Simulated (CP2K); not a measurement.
**HNO2 (nitrous acid) at PBE/def2-TZVP**

What is the vertical singlet–triplet gap of HNO2 (nitrous acid) at PBE/def2-TZVP? 

The results are computed with CP2K 2026.2.

3 further runs of the same task are left out: 1 that didn't finish, 2 set aside as unsound or not needed.

### 1 The structure to begin with

The species is HNO2 (4 atoms), meant as a singlet with charge 0. As SMILES, `O=NO`. The shape is that of a PBE0-D4/def2-TZVP optimisation.

Bond lengths: O1–N2 1.162 Å, N2–O3 1.397 Å, O3–H4 0.967 Å. Angles: O1–N2–O3 111.2°, N2–O3–H4 102.9°.

### 2 The energy at PBE/def2-TZVP

File molecule.xyz:

```xyz
4

O      0.413650     0.047230     1.437260
N      0.320150    -0.419400     0.377370
O     -0.362650     0.434660    -0.492650
H     -0.371140    -0.062490    -1.321980
```

File mol.inp:

```
&GLOBAL
    PROJECT mol
    RUN_TYPE ENERGY
    PRINT_LEVEL MEDIUM
&END GLOBAL

&FORCE_EVAL
    METHOD Quickstep
    &DFT
        BASIS_SET_FILE_NAME ./def2_tzvp.basis
        POTENTIAL_FILE_NAME POTENTIAL
        CHARGE 0
        MULTIPLICITY 1
        # Quickstep
        &QS
            METHOD GAPW
            EPS_DEFAULT 1.0E-10
        &END QS
        &MGRID
            CUTOFF 280
            REL_CUTOFF 50
            NGRIDS 4
        &END MGRID
        &POISSON
            PERIODIC NONE
            POISSON_SOLVER MULTIPOLE
        &END POISSON
        # self-consistent field
        &SCF
            SCF_GUESS ATOMIC
            EPS_SCF 1.0E-06
            MAX_SCF 40
            &OT ON
                MINIMIZER CG
                PRECONDITIONER FULL_SINGLE_INVERSE
                LINESEARCH 3PNT
            &END OT
            &OUTER_SCF
                EPS_SCF 1.0E-06
                MAX_SCF 10
            &END OUTER_SCF
        &END SCF
        &XC
            &XC_FUNCTIONAL
                &GGA_X_PBE
                &END GGA_X_PBE
                &GGA_C_PBE
                &END GGA_C_PBE
            &END XC_FUNCTIONAL
        &END XC
        # extra output
        &PRINT
            &MOMENTS
                PERIODIC F
                REFERENCE COM
                MAX_MOMENT 1
            &END MOMENTS
            &MO_CUBES
                NLUMO 3
                NHOMO -1
                WRITE_CUBE F
            &END MO_CUBES
            &LOWDIN ON
            &END LOWDIN
            &HIRSHFELD OFF
            &END HIRSHFELD
        &END PRINT
    &END DFT
    # atoms, cell and kinds
    &SUBSYS
        # vacuum box
        &CELL
            ABC [angstrom] 7.8 7.9 9.8
            PERIODIC NONE
        &END CELL
        &TOPOLOGY
            COORD_FILE_NAME molecule.xyz
            COORD_FILE_FORMAT XYZ
            &CENTER_COORDINATES
            &END CENTER_COORDINATES
        &END TOPOLOGY
        &KIND O
            BASIS_SET def2-TZVP
            POTENTIAL ALL
            LEBEDEV_GRID 194
            RADIAL_GRID 100
        &END KIND
        &KIND N
            BASIS_SET def2-TZVP
            POTENTIAL ALL
            LEBEDEV_GRID 194
            RADIAL_GRID 100
        &END KIND
        &KIND H
            BASIS_SET def2-TZVP
            POTENTIAL ALL
            LEBEDEV_GRID 194
            RADIAL_GRID 100
        &END KIND
    &END SUBSYS
&END FORCE_EVAL
```

On the command line:

```console
$ OMP_NUM_THREADS=1 cp2k.psmp mol.inp > mol.out
```

Log:

```text
CP2K| version string:                                       CP2K version 2026.2
[...]
 GLOBAL| Method name                                                        CP2K
[...]
 GLOBAL| Run type                                                         ENERGY
[...]
 DFT| Spin restricted Kohn-Sham (RKS) calculation                            RKS
 DFT| Multiplicity                                                             1
[...]
 DFT| Charge                                                                   0
[...]
 FUNCTIONAL| GGA_X_PBE:
[...]
 FUNCTIONAL| GGA_C_PBE:
[...]
 QS| Method:                                                                GAPW
[...]
 QS| Density cutoff [a.u.]:                                                140.0
[...]
 QS| Relative density cutoff [a.u.]:                                        25.0
[...]
                             - Atoms:                                          4
[...]
                             - Spherical basis functions:                     99
[...]
 Number of electrons:                                                         24
[...]
     1 OT CG       0.64E-01    0.6     0.59320616      -199.4291330661 -1.99E+02
[...]
    17 OT CG       0.33E-02    0.6     0.00000071      -205.5981628137 -9.12E-12
  *** SCF run converged in    17 steps ***
[...]
  Overlap energy of the core charge distribution:               0.00000024722162
  Self energy of the core charge distribution:               -195.03029115779105
  Core Hamiltonian energy:                                    -19.78722246148247
  Hartree energy:                                              53.15187621453837
  Exchange-correlation energy:                                 -8.81161635156585
[...]
                     Mulliken Population Analysis
 #  Atom  Element  Kind  Atomic population                           Net charge
       1     O        1          8.145255                             -0.145255
       2     N        2          6.927406                              0.072594
       3     O        1          8.229163                             -0.229163
       4     H        3          0.698176                              0.301824
 # Total charge                             24.000000                  0.000000
[...]
  Dipole moment [Debye]
    X= -0.3024641E+00 Y= -0.6387433E+00 Z= -0.2016240E+01  Total=      2.1365163
[...]
 HOMO - LUMO gap [eV] :    3.138849
 ENERGY| Total FORCE_EVAL ( QS ) energy [hartree]           -205.598162813733921
[...]
```

Wall time 1.9 min (1 thread of Arm Neoverse V2, shared host); peak memory 0.39 GiB.

### 3 The triplet

File molecule.inp:

```
&GLOBAL
  PROJECT_NAME molecule
  RUN_TYPE ENERGY
  PRINT_LEVEL MEDIUM
&END GLOBAL
&FORCE_EVAL
  METHOD QS
  &DFT
    BASIS_SET_FILE_NAME ./def2_tzvp.basis
    POTENTIAL_FILE_NAME POTENTIAL
    MULTIPLICITY 3
    UKS T
    # Quickstep
    &QS
      METHOD GAPW
      EPS_DEFAULT 1.0E-10
    &END QS
    &MGRID
      CUTOFF 280
      REL_CUTOFF 50
      NGRIDS 4
    &END MGRID
    # cluster boundary conditions
    &POISSON
      PERIODIC NONE
      POISSON_SOLVER MULTIPOLE
    &END POISSON
    &SCF
      SCF_GUESS ATOMIC
      EPS_SCF 1.0E-06
      MAX_SCF 30
      &OT
        MINIMIZER CG
        PRECONDITIONER FULL_ALL
      &END OT
      &OUTER_SCF
        EPS_SCF 1.0E-06
        MAX_SCF 8
      &END OUTER_SCF
    &END SCF
    &XC
      &XC_FUNCTIONAL
        &GGA_X_PBE
        &END GGA_X_PBE
        &GGA_C_PBE
        &END GGA_C_PBE
      &END XC_FUNCTIONAL
    &END XC
    # extra output
    &PRINT
      &MOMENTS
        PERIODIC F
        REFERENCE COM
        MAX_MOMENT 1
      &END MOMENTS
      &MO_CUBES
        NLUMO 1
        NHOMO -1
        WRITE_CUBE F
      &END MO_CUBES
      &LOWDIN ON
      &END LOWDIN
      &HIRSHFELD OFF
      &END HIRSHFELD
    &END PRINT
  &END DFT
  &SUBSYS
    &CELL
      ABC 7.8 7.9 9.8
      PERIODIC NONE
    &END CELL
    &COORD
      O      0.413650     0.047230     1.437260
      N      0.320150    -0.419400     0.377370
      O     -0.362650     0.434660    -0.492650
      H     -0.371140    -0.062490    -1.321980
    &END COORD
    &TOPOLOGY
      &CENTER_COORDINATES
      &END CENTER_COORDINATES
    &END TOPOLOGY
    &KIND O
      BASIS_SET def2-TZVP
      POTENTIAL ALL
      LEBEDEV_GRID 194
      RADIAL_GRID 100
    &END KIND
    &KIND N
      BASIS_SET def2-TZVP
      POTENTIAL ALL
      LEBEDEV_GRID 194
      RADIAL_GRID 100
    &END KIND
    &KIND H
      BASIS_SET def2-TZVP
      POTENTIAL ALL
      LEBEDEV_GRID 194
      RADIAL_GRID 100
    &END KIND
  &END SUBSYS
&END FORCE_EVAL
```

On the command line:

```console
$ OMP_NUM_THREADS=1 cp2k.psmp -i molecule.inp -o molecule.out
```

Log, cut to the lines that bear on the results:

```text
CP2K| version string:                                       CP2K version 2026.2
[...]
 GLOBAL| Method name                                                        CP2K
[...]
 GLOBAL| Run type                                                         ENERGY
[...]
 DFT| Spin unrestricted (spin-polarized) Kohn-Sham calculation               UKS
 DFT| Multiplicity                                                             3
[...]
 DFT| Charge                                                                   0
[...]
 FUNCTIONAL| GGA_X_PBE:
[...]
 FUNCTIONAL| GGA_C_PBE:
[...]
 QS| Method:                                                                GAPW
[...]
 QS| Density cutoff [a.u.]:                                                140.0
[...]
 QS| Relative density cutoff [a.u.]:                                        25.0
[...]
                             - Atoms:                                          4
[...]
                             - Spherical basis functions:                     99
[...]
 Number of electrons:                                                         13
[...]
     1 OT CG       0.15E+00    1.1     0.24189099      -194.3688653280 -1.94E+02
[...]
    10 OT CG       0.31E+00    1.1     0.00000053      -205.5023468929 -1.28E-09
  *** SCF run converged in    10 steps ***
[...]
  Overlap energy of the core charge distribution:               0.00000024722162
  Self energy of the core charge distribution:               -195.03029115779105
  Core Hamiltonian energy:                                    -19.54786942722000
  Hartree energy:                                              53.00895494385652
  Exchange-correlation energy:                                 -8.84044705498659
[...]
                     Mulliken Population Analysis
 #  Atom  Element  Kind  Atomic population (alpha,beta) Net charge  Spin moment
       1     O        1         4.468444     3.666795    -0.135239     0.801650
       2     N        2         3.929651     2.998002     0.072347     0.931649
       3     O        1         4.261225     3.994124    -0.255350     0.267101
       4     H        3         0.340680     0.341079     0.318241    -0.000400
 # Total charge and spin       13.000000    11.000000     0.000000     2.000000
[...]
  Dipole moment [Debye]
    X= -0.3452749E+00 Y= -0.6672821E+00 Z= -0.2200527E+01  Total=      2.3252528
[...]
 HOMO - LUMO gap [eV] :    2.373759
 ENERGY| Total FORCE_EVAL ( QS ) energy [hartree]           -205.502346892921139
[...]
```

Run time: 66 s. Hardware: 1 thread of Arm Neoverse V2, shared host; peak memory 0.46 GiB.

### 4 Summary of results

At PBE/def2-TZVP:

```
                                        quantity          value
                           singlet: total energy  -205.59816 Eh
                          singlet: dipole moment         2.14 D
                            singlet: HOMO energy       -6.41 eV
                            singlet: LUMO energy       -3.27 eV
                          singlet: HOMO–LUMO gap        3.14 eV
                           triplet: total energy  -205.50235 Eh
                          triplet: dipole moment         2.33 D
     triplet: HOMO energy (highest over α and β)       -3.61 eV
                                   triplet: ⟨S²⟩          2.004
vertical energy of the triplet above the singlet       2.607 eV
```

In words: At this shape the triplet lies 2.61 eV (60 kcal/mol) above the singlet.
